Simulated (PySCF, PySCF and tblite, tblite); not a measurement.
# C₅H₁₁N: conformers and averaged spectra

Aim: find the conformers of C₅H₁₁N (`NC1CCCC1`), weigh them, and average their properties.

Computed with tblite 0.8.0 (tight binding) and PySCF 2.14.0 (DFT, with response routines of our own); each step states its level. Atoms count from 0 throughout.

## Step 1: The starting structure

17 atoms, charge 0, multiplicity 1; geometry from: MMFF94s geometry.

Bonds of the start (Å): C1–C2 1.53, C1–C5 1.52, C1–H8 1.09, C2–C3 1.53, C2–H10 1.10, C2–H9 1.09, C3–C4 1.52, C3–H11 1.10, C3–H12 1.12, C4–C5 1.53, C4–H13 1.09, C4–H14 1.09, C5–H15 1.08, C5–H16 1.10, N0–C1 1.48, N0–H6 1.01, N0–H7 1.02.

## Step 2: GFN2-xTB relaxation, conformer 1

Job settings and geometry (Å):

```
{"job": {"xc": "GFN2-xTB", "basis": "xTB", "kind": "relax"}, "charge": 0, "multiplicity": 1}
N      1.755200     0.118200     0.855600
C      1.024900     0.124300    -0.427600
C      0.146900    -1.115300    -0.563300
C     -1.123800    -0.780700     0.223700
C     -1.210200     0.736700     0.291400
C      0.005000     1.254800    -0.480300
H      2.333100    -0.707900     0.913000
H      1.097600     0.064200     1.638700
H      1.760900     0.188800    -1.232200
H      0.609600    -2.039400    -0.224900
H     -0.128900    -1.248300    -1.625000
H     -2.014800    -1.233100    -0.229400
H     -1.053900    -1.191000     1.258500
H     -2.135000     1.107100    -0.162200
H     -1.188900     1.087400     1.327600
H     -0.270000     1.444200    -1.510500
H      0.385200     2.202100    -0.063000
```

The run is started by

```sh
$ OMP_NUM_THREADS=1 python ens_run.py task.json out
```

This one command runs the whole study; its stages follow in the order run.

Standard output:

```text
step      E/eV     max force
  0    -523.36635    1.192
  1    -523.40954    0.298
  2    -523.41472    0.212
  3    -523.42061    0.144
  4    -523.42334    0.151
  5    -523.42571    0.094
  6    -523.42706    0.122
  7    -523.42834    0.113
  8    -523.42927    0.090
  9    -523.43001    0.058
 10    -523.43063    0.068
 11    -523.43129    0.091
 12    -523.43201    0.085
 13    -523.43269    0.053
 14    -523.43319    0.044
 15    -523.43349    0.038
 16    -523.43349    0.038
 17    -523.43360    0.026
 18    -523.43375    0.018
 19    -523.43380    0.014
 20    -523.43386    0.014
 21    -523.43389    0.016
 22    -523.43393    0.015
 23    -523.43397    0.016
 24    -523.43400    0.017
 25    -523.43403    0.017
 26    -523.43407    0.017
 27    -523.43412    0.017
 28    -523.43418    0.020
 29    -523.43426    0.025
 30    -523.43434    0.026
 31    -523.43442    0.022
 32    -523.43449    0.017
 33    -523.43455    0.015
 34    -523.43459    0.016
 35    -523.43462    0.013
 36    -523.43465    0.011
 37    -523.43467    0.009
 38    -523.43469    0.011
 39    -523.43470    0.010
 40    -523.43471    0.008
 41    -523.43472    0.006
 42    -523.43472    0.009
 43    -523.43473    0.011
 44    -523.43474    0.008
 45    -523.43475    0.006
 46    -523.43475    0.005
 47    -523.43476    0.008
 48    -523.43477    0.008
 49    -523.43477    0.007
 50    -523.43478    0.006
 51    -523.43478    0.005
 52    -523.43479    0.006
 53    -523.43479    0.006
 54    -523.43479    0.005
 55    -523.43480    0.005
 56    -523.43480    0.007
 57    -523.43481    0.008
 58    -523.43481    0.009
 59    -523.43482    0.008
 60    -523.43483    0.009
 61    -523.43485    0.012
 62    -523.43487    0.013
 63    -523.43490    0.015
 64    -523.43493    0.018
 65    -523.43498    0.018
 66    -523.43502    0.019
 67    -523.43506    0.013
 68    -523.43508    0.010
 69    -523.43510    0.010
 70    -523.43512    0.013
 71    -523.43514    0.013
 72    -523.43517    0.012
 73    -523.43519    0.014
 74    -523.43521    0.014
 75    -523.43524    0.017
 76    -523.43529    0.022
 77    -523.43536    0.027
 78    -523.43546    0.043
 79    -523.43561    0.055
 80    -523.43579    0.052
 81    -523.43400    0.207
 82    -523.43604    0.026
 83    -523.43616    0.024
 84    -523.43560    0.173
 85    -523.43661    0.025
 86    -523.43682    0.027
 87    -523.43293    0.318
 88    -523.43705    0.026
 89    -523.43721    0.024
 90    -523.43187    0.375
 91    -523.43749    0.026
 92    -523.43769    0.028
 93    -523.43107    0.412
 94    -523.43800    0.030
 95    -523.43825    0.031
 96    -523.43169    0.415
 97    -523.43863    0.032
 98    -523.43893    0.034
 99    -523.43187    0.428
100    -523.43940    0.036
101    -523.43975    0.043
102    -523.43219    0.439
103    -523.44031    0.045
104    -523.44073    0.051
105    -523.43276    0.452
106    -523.44144    0.053
107    -523.44195    0.060
108    -523.43348    0.455
109    -523.44283    0.060
110    -523.44343    0.066
111    -523.43682    0.396
112    -523.44453    0.064
113    -523.44520    0.069
114    -523.44346    0.285
115    -523.44655    0.070
116    -523.44716    0.074
117    -523.44785    0.187
118    -523.44881    0.081
119    -523.44945    0.064
120    -523.45147    0.084
121    -523.45249    0.110
122    -523.45383    0.088
123    -523.45461    0.118
124    -523.45613    0.075
125    -523.45711    0.059
126    -523.45800    0.048
127    -523.45844    0.059
128    -523.45882    0.054
129    -523.45914    0.052
130    -523.45951    0.032
131    -523.45976    0.031
132    -523.45995    0.025
133    -523.46006    0.021
134    -523.46014    0.017
135    -523.46020    0.015
136    -523.46024    0.013
137    -523.46026    0.011
138    -523.46028    0.009
139    -523.46030    0.014
140    -523.46032    0.013
141    -523.46034    0.009
142    -523.46035    0.007
143    -523.46036    0.009
144    -523.46038    0.009
145    -523.46039    0.008
146    -523.46040    0.007
147    -523.46041    0.007
148    -523.46042    0.007
149    -523.46042    0.004
150    -523.46042    0.004
```

Gain 0.094 eV; displacement 0.61 Å root mean square.

GFN2-xTB relaxation, conformer 2:

Job settings and geometry (Å):

```
{"job": {"xc": "GFN2-xTB", "basis": "xTB", "kind": "relax"}, "charge": 0, "multiplicity": 1}
N      2.156400    -0.099400     0.682100
C      0.717700     0.059100     0.633300
C      0.166100     1.094500    -0.362500
C     -1.323800     0.749500    -0.424900
C     -1.379900    -0.795200    -0.295400
C      0.021600    -1.229200     0.179200
H      2.598500     0.761300     0.987200
H      2.516000    -0.323300    -0.241600
H      0.386900     0.322700     1.645700
H      0.638500     0.938700    -1.342600
H      0.348000     2.127800    -0.049700
H     -1.845600     1.222900     0.430300
H     -1.800000     1.113200    -1.354200
H     -2.157300    -1.096700     0.432400
H     -1.629700    -1.272100    -1.261800
H     -0.012900    -1.974100     0.977500
H      0.595500    -1.657300    -0.652700
```

Standard output:

```text
step      E/eV     max force
  0    -523.42036    0.535
  1    -523.43460    0.260
  2    -523.44124    0.197
  3    -523.44265    0.094
  4    -523.44325    0.050
  5    -523.44357    0.044
  6    -523.44385    0.035
  7    -523.44402    0.028
  8    -523.44413    0.022
  9    -523.44417    0.018
 10    -523.44420    0.017
 11    -523.44424    0.015
 12    -523.44430    0.023
 13    -523.44436    0.022
 14    -523.44444    0.021
 15    -523.44453    0.024
 16    -523.44464    0.023
 17    -523.44473    0.022
 18    -523.44479    0.017
 19    -523.44484    0.014
 20    -523.44489    0.018
 21    -523.44496    0.022
 22    -523.44502    0.020
 23    -523.44506    0.020
 24    -523.44509    0.018
 25    -523.44512    0.014
 26    -523.44516    0.015
 27    -523.44519    0.013
 28    -523.44522    0.013
 29    -523.44524    0.011
 30    -523.44526    0.010
 31    -523.44527    0.006
 32    -523.44528    0.006
 33    -523.44528    0.005
 34    -523.44529    0.007
 35    -523.44529    0.005
 36    -523.44530    0.004
 37    -523.44530    0.004
```

Gain 0.025 eV; displacement 0.03 Å root mean square.

## Step 3: GFN2-xTB relaxation, conformer 3

Job settings and geometry (Å):

```
{"job": {"xc": "GFN2-xTB", "basis": "xTB", "kind": "relax"}, "charge": 0, "multiplicity": 1}
N      1.525200     0.353000     0.961700
C      0.941500     0.233200    -0.365900
C      0.291100    -1.141600    -0.517800
C     -0.967300    -1.029100     0.348200
C     -1.429200     0.441100     0.190500
C     -0.258300     1.176500    -0.491300
H      2.276300    -0.318600     1.080800
H      1.910300     1.281500     1.097400
H      1.676800     0.420200    -1.170900
H      0.948400    -1.952100    -0.194200
H      0.027200    -1.301900    -1.568400
H     -1.745100    -1.752900     0.045500
H     -0.696500    -1.228200     1.401100
H     -2.345700     0.516900    -0.423000
H     -1.647300     0.886400     1.177900
H     -0.472700     1.340700    -1.552200
H     -0.056100     2.145500    -0.029800
```

Standard output:

```text
step      E/eV     max force
  0    -523.36105    0.522
  1    -523.37377    0.246
  2    -523.37946    0.178
  3    -523.38061    0.089
  4    -523.38118    0.045
  5    -523.38148    0.038
  6    -523.38171    0.033
  7    -523.38185    0.026
  8    -523.38195    0.022
  9    -523.38200    0.016
 10    -523.38203    0.016
 11    -523.38205    0.014
 12    -523.38209    0.015
 13    -523.38214    0.020
 14    -523.38222    0.030
 15    -523.38233    0.032
 16    -523.38246    0.030
 17    -523.38257    0.024
 18    -523.38265    0.022
 19    -523.38272    0.022
 20    -523.38280    0.018
 21    -523.38287    0.019
 22    -523.38293    0.017
 23    -523.38297    0.019
 24    -523.38302    0.018
 25    -523.38306    0.015
 26    -523.38311    0.018
 27    -523.38316    0.019
 28    -523.38323    0.025
 29    -523.38331    0.021
 30    -523.38337    0.017
 31    -523.38340    0.016
 32    -523.38343    0.015
 33    -523.38346    0.016
 34    -523.38350    0.013
 35    -523.38353    0.010
 36    -523.38355    0.009
 37    -523.38357    0.014
 38    -523.38360    0.017
 39    -523.38365    0.015
 40    -523.38369    0.015
 41    -523.38376    0.029
 42    -523.38387    0.041
 43    -523.38408    0.048
 44    -523.38445    0.058
 45    -523.38496    0.075
 46    -523.38572    0.070
 47    -523.38649    0.125
 48    -523.38759    0.218
 49    -523.38930    0.189
 50    -523.39205    0.117
 51    -523.39332    0.146
 52    -523.39449    0.107
 53    -523.39545    0.099
 54    -523.39644    0.106
 55    -523.39773    0.100
 56    -523.39920    0.110
 57    -523.40038    0.077
 58    -523.40115    0.091
 59    -523.40159    0.112
 60    -523.40279    0.089
 61    -523.40373    0.083
 62    -523.40454    0.072
 63    -523.40495    0.085
 64    -523.40608    0.099
 65    -523.40748    0.116
 66    -523.40890    0.091
 67    -523.40919    0.121
 68    -523.41047    0.060
 69    -523.41118    0.056
 70    -523.41295    0.065
 71    -523.41380    0.067
 72    -523.41443    0.052
 73    -523.41474    0.041
 74    -523.41506    0.035
 75    -523.41533    0.036
 76    -523.41559    0.039
 77    -523.41575    0.034
 78    -523.41591    0.035
 79    -523.41610    0.028
 80    -523.41632    0.026
 81    -523.41651    0.032
 82    -523.41666    0.029
 83    -523.41679    0.026
 84    -523.41691    0.025
 85    -523.41704    0.024
 86    -523.41716    0.025
 87    -523.41728    0.026
 88    -523.41744    0.024
 89    -523.41759    0.028
 90    -523.41769    0.029
 91    -523.41783    0.029
 92    -523.41799    0.030
 93    -523.41827    0.036
 94    -523.41839    0.031
 95    -523.41850    0.021
 96    -523.41856    0.018
 97    -523.41860    0.013
 98    -523.41864    0.012
 99    -523.41866    0.010
100    -523.41868    0.010
101    -523.41869    0.007
102    -523.41869    0.006
103    -523.41870    0.005
104    -523.41870    0.004
105    -523.41871    0.004
```

The energy fell by 0.058 eV, and the atoms moved 0.68 Å (root mean square).

GFN2-xTB relaxation, conformer 4:

Job settings and geometry (Å):

```
{"job": {"xc": "GFN2-xTB", "basis": "xTB", "kind": "relax"}, "charge": 0, "multiplicity": 1}
N      1.828600    -1.116600    -0.538500
C      0.746300    -0.495900     0.206100
C      0.666300     1.005700    -0.091800
C     -0.802200     1.400700     0.164500
C     -1.585600     0.066700     0.264300
C     -0.619400    -0.995800    -0.267400
H      2.723000    -0.740500    -0.239200
H      1.840800    -2.118100    -0.371800
H      0.829400    -0.652200     1.299200
H      0.928500     1.147100    -1.146400
H      1.367000     1.586500     0.515300
H     -0.900700     1.981600     1.101700
H     -1.184400     2.033500    -0.657900
H     -1.830200    -0.153600     1.322800
H     -2.534100     0.088700    -0.303200
H     -0.854700    -2.000600     0.096300
H     -0.616900    -1.010100    -1.363400
```

Standard output:

```text
step      E/eV     max force
  0    -523.37829    0.532
  1    -523.39246    0.262
  2    -523.39905    0.195
  3    -523.40044    0.094
  4    -523.40104    0.049
  5    -523.40138    0.044
  6    -523.40166    0.037
  7    -523.40182    0.026
  8    -523.40193    0.021
  9    -523.40198    0.019
 10    -523.40202    0.018
 11    -523.40205    0.016
 12    -523.40210    0.017
 13    -523.40217    0.022
 14    -523.40225    0.029
 15    -523.40235    0.027
 16    -523.40245    0.023
 17    -523.40252    0.018
 18    -523.40258    0.018
 19    -523.40263    0.022
 20    -523.40270    0.017
 21    -523.40277    0.018
 22    -523.40284    0.018
 23    -523.40291    0.026
 24    -523.40296    0.026
 25    -523.40301    0.018
 26    -523.40304    0.015
 27    -523.40308    0.017
 28    -523.40312    0.020
 29    -523.40315    0.016
 30    -523.40317    0.008
 31    -523.40318    0.007
 32    -523.40319    0.009
 33    -523.40320    0.008
 34    -523.40321    0.006
 35    -523.40322    0.005
 36    -523.40322    0.006
 37    -523.40322    0.005
 38    -523.40323    0.004
 39    -523.40323    0.004
```

The energy fell by 0.025 eV, and the atoms moved 0.03 Å (root mean square).

## Step 4: Shieldings, conformer 1: B3LYP/pcSseg-1 in chloroform

Job settings and geometry (Å):

```
{"job": {"xc": "B3LYP", "basis": "pcSseg-1", "solvent": "chloroform", "kind": "nmr", "pop": true}, "charge": 0, "multiplicity": 1}
N      2.030102     0.071333     0.550173
C      0.954905     0.100959    -0.426967
C      0.038897    -1.147823    -0.420331
C     -1.190672    -0.725304     0.378825
C     -1.400680     0.717114    -0.071276
C      0.017272     1.289856    -0.127442
H      2.687842    -0.670144     0.334811
H      1.653397    -0.107068     1.475775
H      1.432239     0.215715    -1.404961
H      0.544493    -2.014112     0.008971
H     -0.254835    -1.398374    -1.440591
H     -2.055036    -1.359331     0.184788
H     -0.976571    -0.754617     1.449197
H     -1.850081     0.725861    -1.065737
H     -2.046962     1.279264     0.601323
H      0.111204     2.075711    -0.873921
H      0.297489     1.712990     0.837454
```

Standard output:

```text
coarse grid: 13312 points
cycle   1  E = -251.7655552624  dE =  5.872e-01  |g| = 5.121e-01  |ddm| = 3.543e+00
cycle   2  E = -251.7293026515  dE =  3.625e-02  |g| = 6.541e-01  |ddm| = 1.082e+00
cycle   3  E = -251.8323253131  dE = -1.030e-01  |g| = 4.363e-02  |ddm| = 6.260e-01
cycle   4  E = -251.8326799537  dE = -3.546e-04  |g| = 1.236e-02  |ddm| = 4.997e-02
cycle   5  E = -251.8327039747  dE = -2.402e-05  |g| = 6.983e-03  |ddm| = 1.519e-02
cycle   6  E = -251.8327149647  dE = -1.099e-05  |g| = 6.862e-04  |ddm| = 5.768e-03
cycle   7  E = -251.8327150503  dE = -8.555e-08  |g| = 2.835e-04  |ddm| = 7.487e-04
final grid: 126128 points
cycle   8  E = -251.8806506089  dE = -4.425e-05  |g| = 6.644e-03  |ddm| = 2.668e-02
cycle   9  E = -251.8806428828  dE =  7.726e-06  |g| = 8.778e-03  |ddm| = 1.377e-02
cycle  10  E = -251.8806616303  dE = -1.875e-05  |g| = 2.587e-04  |ddm| = 7.773e-03
cycle  11  E = -251.8806616431  dE = -1.280e-08  |g| = 8.534e-05  |ddm| = 3.512e-04
cycle  12  E = -251.8806616443  dE = -1.184e-09  |g| = 4.696e-05  |ddm| = 1.052e-04
cycle  13  E = -251.8806616448  dE = -4.947e-10  |g| = 5.211e-06  |ddm| = 3.906e-05
converged SCF energy = -251.8806616448

GIAO shielding tensors (ppm)
atom      isotropic    diamagn.    paramagn.     s11        s22        s33       span
  0 N      202.819     315.892    -113.073    161.238    199.936    247.282     86.045
  1 C      124.067     245.468    -121.401     98.762    132.781    140.658     41.896
  2 C      136.672     247.480    -110.808    104.874    144.062    161.079     56.205
  3 C      153.486     247.169     -93.682    130.717    158.774    170.968     40.252
  4 C      150.142     247.546     -97.404    124.334    158.793    167.299     42.966
  5 C      141.880     246.502    -104.623    111.680    146.766    167.193     55.513
  6 H       30.903      31.142      -0.239     24.231     27.397     41.081     16.850
  7 H       30.923      32.829      -1.906     24.912     30.582     37.273     12.361
  8 H       28.428      31.245      -2.816     24.962     26.902     33.422      8.460
  9 H       30.537      31.754      -1.217     26.920     28.683     36.009      9.089
 10 H       30.048      31.587      -1.540     25.913     28.137     36.093     10.179
 11 H       30.217      29.836       0.381     25.692     27.454     37.504     11.813
 12 H       30.305      31.405      -1.101     26.555     28.243     36.115      9.560
 13 H       30.554      30.669      -0.116     25.845     28.383     37.432     11.588
 14 H       30.004      29.685       0.319     25.615     27.369     37.027     11.411
 15 H       29.442      29.978      -0.536     25.313     27.741     35.272      9.959
 16 H       30.722      31.252      -0.530     26.196     30.265     35.705      9.509
```

Run time: 19 s. Hardware: 1 thread of Arm Neoverse V1, shared host; peak memory 0.84 GiB.

In short: HOMO -6.35 eV, LUMO 1.14 eV; dipole 1.48 D.

## Step 5: Shieldings, conformer 2: B3LYP/pcSseg-1 in chloroform

Job settings and geometry (Å):

```
{"job": {"xc": "B3LYP", "basis": "pcSseg-1", "solvent": "chloroform", "kind": "nmr", "pop": false}, "charge": 0, "multiplicity": 1}
N      2.160006    -0.105042     0.657847
C      0.720936     0.057039     0.633539
C      0.158821     1.100610    -0.347468
C     -1.321911     0.742080    -0.431235
C     -1.375311    -0.791608    -0.297918
C      0.013558    -1.229251     0.191495
H      2.608193     0.750717     0.966581
H      2.503778    -0.316645    -0.274028
H      0.409370     0.317498     1.651453
H      0.638801     0.971273    -1.321214
H      0.323871     2.125408    -0.014410
H     -1.856156     1.209225     0.397193
H     -1.775949     1.088480    -1.358925
H     -2.150082    -1.086439     0.409042
H     -1.609979    -1.258138    -1.254313
H     -0.037213    -1.956804     0.998344
H      0.585346    -1.675988    -0.623618
```

Standard output:

```text
coarse grid: 13312 points
cycle   1  E = -251.7673052035  dE =  5.854e-01  |g| = 5.078e-01  |ddm| = 3.563e+00
cycle   2  E = -251.7357282207  dE =  3.158e-02  |g| = 6.346e-01  |ddm| = 1.041e+00
cycle   3  E = -251.8332522368  dE = -9.752e-02  |g| = 3.845e-02  |ddm| = 5.891e-01
cycle   4  E = -251.8335264116  dE = -2.742e-04  |g| = 1.101e-02  |ddm| = 4.372e-02
cycle   5  E = -251.8335458496  dE = -1.944e-05  |g| = 6.093e-03  |ddm| = 1.323e-02
cycle   6  E = -251.8335543951  dE = -8.545e-06  |g| = 4.635e-04  |ddm| = 4.803e-03
final grid: 126128 points
cycle   7  E = -251.8815243360  dE = -4.479e-05  |g| = 6.875e-03  |ddm| = 2.808e-02
cycle   8  E = -251.8815167153  dE =  7.621e-06  |g| = 8.879e-03  |ddm| = 1.368e-02
cycle   9  E = -251.8815362238  dE = -1.951e-05  |g| = 2.400e-04  |ddm| = 7.712e-03
cycle  10  E = -251.8815362327  dE = -8.853e-09  |g| = 1.309e-04  |ddm| = 3.544e-04
cycle  11  E = -251.8815362358  dE = -3.119e-09  |g| = 4.616e-05  |ddm| = 1.212e-04
cycle  12  E = -251.8815362363  dE = -4.300e-10  |g| = 5.978e-06  |ddm| = 3.489e-05
converged SCF energy = -251.8815362363

GIAO shielding tensors (ppm)
atom      isotropic    diamagn.    paramagn.     s11        s22        s33       span
  0 N      214.919     314.489     -99.570    170.050    228.102    246.607     76.557
  1 C      119.152     245.093    -125.941     86.230    124.354    146.872     60.641
  2 C      136.236     248.536    -112.300    109.748    134.749    164.211     54.462
  3 C      154.520     247.410     -92.890    126.153    166.812    170.595     44.442
  4 C      156.992     247.025     -90.034    127.853    169.159    173.963     46.110
  5 C      144.331     246.696    -102.365    114.504    148.654    169.834     55.330
  6 H       30.561      30.655      -0.094     23.654     27.629     40.400     16.746
  7 H       31.501      31.984      -0.483     25.387     30.039     39.077     13.690
  8 H       28.712      31.829      -3.117     25.425     28.429     32.282      6.857
  9 H       30.868      32.452      -1.584     27.488     29.952     35.163      7.675
 10 H       30.016      31.410      -1.394     26.689     28.242     35.115      8.426
 11 H       30.185      30.761      -0.576     25.413     28.405     36.738     11.324
 12 H       30.047      29.843       0.204     25.567     27.816     36.759     11.192
 13 H       30.048      29.885       0.163     25.111     28.211     36.822     11.712
 14 H       30.034      30.044      -0.010     25.318     28.194     36.589     11.271
 15 H       29.809      30.233      -0.424     25.829     27.979     35.620      9.791
 16 H       30.689      31.784      -1.095     26.367     30.297     35.403      9.036
```

It took 17 s on 1 thread of Arm Neoverse V1, shared host; peak memory 0.9 GiB.

In short: HOMO -6.34 eV, LUMO 1.17 eV; dipole 1.47 D.

(Part 1 of 3 ends here.)
